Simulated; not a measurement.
The input, for the program:

```yaml
crystal:
  periodic: [false, false, false]
  atoms:
    - {symbol: N, position_ang: [0.000000, 0.000000, 0.000000]}
    - {symbol: H, position_ang: [0.000000, 0.000000, 0.947000]}
basis:
  gaussian: {orbitals: "6-31++G**"}
total_charge: -1
magnetization: {spin_polarized: true, initial_magnetization: 1}
hamiltonian: {xc: {name: CAM-B3LYP}}
```

```sh
$ dft run in.yaml --threads 1 --pin off --events-out ev --progress --plain --max-ram 2393MiB
```

The program prints:

```
  # Exact exchange under (alpha + beta erf(omega r))/r, Becke's under what is left of 1/r.
262 factors; their error is unknown
70 factors; integrals over basis functions are off by at most 4.1e-5 eV
mean field evaluation 1: about -1501.2588 eV, gradient 1.3e1 eV
mean field evaluation 2: about -1500.9509 eV, gradient 1.7e1 eV
mean field evaluation 4: about -1502.2324 eV, gradient 2.4e-1 eV
mean field evaluation 8: about -1502.2341 eV, gradient 1.1e-2 eV
mean field evaluation 16: about -1501.9785 eV, gradient 1.6e0 eV
mean field -1502.23414024 eV, -55.2060864028 hartree, gradient 7.9e-5 eV, S^2 0.755631; 1 other end points of the search recorded, 0 dependent functions left out
reference -1502.23422027 eV, -55.2060893441 hartree; 5, 4 occupied and 20, 21 virtual orbitals, 262 factors
Total energy: -1502.23422027 eV, -55.2060893441 hartree
```

Ran on 1 thread of Arm Neoverse V1, shared host: 0.42 s wall, 0.07 GiB peak host memory.
